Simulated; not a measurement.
Rock-salt TiN was calculated with PBE-D4 (plane waves, PAW).

From the output:

```
Crystal: 2 atoms, lattice volume = 18.679 Å³
Basis set: ecut = 520 eV, 531 PW (Γ), exchange–correlation on 48×48×48 points (8 copies of the dense FFT grid, shifted against one another)
Bands: 13, of which v1, the nominal top of the filled ones, is band 9 counted from 1 (8 counted from 0)
Symmetry: 48 space group operations
Space group: Fm-3m (ITA 225), of the structure as read, at distance tolerance 2.7e-5 Å
k-points: 328 of 10648
Functional: x = pbe(κ = 0.804, μ = 0.2195149727645171), c = pbe(β = 0.06672455060314922)
SCF iter   1: F=—  HF=-2887.760404 eV  |F-HF|=—  |Δ(HF+E_count)|=         —  Δρ=1.64e-3  dr2=1.99e-4
SCF iter   2: F=—  HF=-2887.760325 eV  |F-HF|=—  |Δ(HF+E_count)|=   7.90e-5  Δρ=1.00e-3  dr2=1.09e-4
  ...
SCF iter   5: F=—  HF=-2887.760376 eV  |F-HF|=—  |Δ(HF+E_count)|=   4.06e-8  Δρ=5.33e-6  dr2=4.60e-9
SCF iter   6: F=-2887.760376 eV  HF=-2887.760376 eV  |F-HF|=4.09e-12  |Δ(HF+E_count)|=  8.51e-10  Δρ=5.02e-7  dr2=3.12e-11
SCF 1 converged in 6 iterations: F = -2887.760376 eV  dr2 = 3.12e-11
SCF converged after 6 iterations
Free energy (F): -2887.760376 eV
Internal energy: -2887.753261 eV  (E = F + TS)
E sigma→0 (E₀):  -2887.756819 eV
Fermi energy:    17.545711 eV
--- Forces (eV/Å), atoms counted from 1 ---
  atom   1  Ti    -0.00000000     0.00000000     0.00000000
  atom   2  N      0.00000000    -0.00000000    -0.00000000
--- Stress (GPa, compression-positive) ---
        0.018222      -0.000000       0.000000
       -0.000000       0.018222       0.000000
        0.000000       0.000000       0.018222
  P = ⅓ Tr σ = 0.0182 GPa (0.182 kbar)
```

Task: Write an input file that could have produced this run (the log leaves some choices open).

Result: One answer among several that fit: 
Input:
```yaml
crystal:
  lattice:
    - [0.0, 2.1059028397, 2.1059028397]
    - [2.1059028397, 0.0, 2.1059028397]
    - [2.1059028397, 2.1059028397, 0.0]
  atoms:
    - { symbol: Ti, position: [0.0, 0.0, 0.0] }
    - { symbol: N, position: [0.5, 0.5, 0.5] }
basis:
  ecutwfc: 520
  ecutrho_ratio: 4
  xc_grid: 2
kpoints:
  mp_grid: { grid: [22, 22, 22] }
hamiltonian:
  xc: pbe
  dispersion: d4
  pseudopotentials: { kind: paw }
scf:
  occupations: { method: fermi_dirac, width: 0.05 }
  convergence: { dr2_threshold: 0.0000000002 }
output:
  forces: true
  stress: true
  eigenvalues: true
```

The program is a quantum-chemistry and plane-wave code.
